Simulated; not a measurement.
Spectroscopic constants of ClF, closed-shell singlet (the spin of the measured ground state).

D_e counts from the fitted minimum to each atom's lowest state at the same level, without counterpoise. The singlet is restricted.

Codes used: unnamed code (Gaussian basis) for Hartree–Fock, density functionals and correlated methods. Each number belongs to the level named beside it.

**Question.** One of these levels gives 258.0 kJ/mol for the bond energy D_e. Name it.
A. BHLYP/def2-TZVPP
B. PBE/def2-TZVPP
C. r2SCAN/def2-TZVPP
D. SVWN5/def2-TZVPP

**Answer.** C, r2SCAN/def2-TZVPP. The others give 394.8 (SVWN5/def2-TZVPP), 300.4 (PBE/def2-TZVPP), 195.3 (BHLYP/def2-TZVPP)

The program is a first-principles code.
